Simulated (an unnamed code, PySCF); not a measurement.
Gas-phase reaction in SMILES: O=CO → [OH] (HO) + [CH]=O (the C-O bond at the site shown breaks; other sites are not compared here)
Geometries: B3LYP-D3(BJ)/def2-TZVP minima from the unnamed code, one conformer each, not searched for the lowest.
Geometry of the first species:
SMILES: O=CO
```xyz
5

O     -1.0316    -0.4355    -0.0191
C      0.0042     0.4206     0.0039
O      1.1586     0.1057     0.0179
H     -0.6697    -1.3375    -0.0221
H     -0.3712     1.4518     0.0079
```

Quantity: bond dissociation energy (enthalpy at 298 K, with B3LYP-D3(BJ) rigid-rotor harmonic-oscillator terms from PySCF), in kcal/mol. Correlated levels leave the core frozen unless marked. Open shells are spin-unrestricted. No spin-orbit coupling. No relativistic terms. FCI takes restricted orbitals. Basis-set limits of correlation are two-point, X^-3; Hartree-Fock from the larger set.

From measured enthalpies of formation at 298 K: 109.9 kcal/mol (O=CO -90.5, G2/97 table; [OH] (HO) 9.4, G2/97 table; [CH]=O 10.0, G2/97 table). It holds spin-orbit effects, and any other conformers, which the calculations lack, and core correlation, which the frozen-core levels lack. This is an older compilation, not checked against later work.

```
level                                program  bond dissociation energy (kcal/mol)  error against measurement
----------------------------  --------------  -----------------------------------  -------------------------
PBE-D4/def2-TZVPD            unnamed + dftd4                                111.9                        2.0
BLYP/def2-TZVPD                      unnamed                                103.5                       -6.4
BHLYP-D4/def2-TZVPD          unnamed + dftd4                                100.7                       -9.2
wB97M-V/def2-TZVPD                   unnamed                                109.2                       -0.7
B2PLYP/def2-TZVPD                    unnamed                                106.1                       -3.8
MP2/6-31G                            unnamed                                 94.2                      -15.7
MP2/CBS(cc-pVTZ,cc-pVQZ)             unnamed                                117.5                        7.6
SCS-MP2/aug-cc-pVDZ                  unnamed                                106.0                       -3.9
FCI/STO-3G                           unnamed                                 85.1                      -24.8
CCSD(T)/CBS(cc-pVTZ,cc-pVQZ)         unnamed                                109.8                       -0.1
```
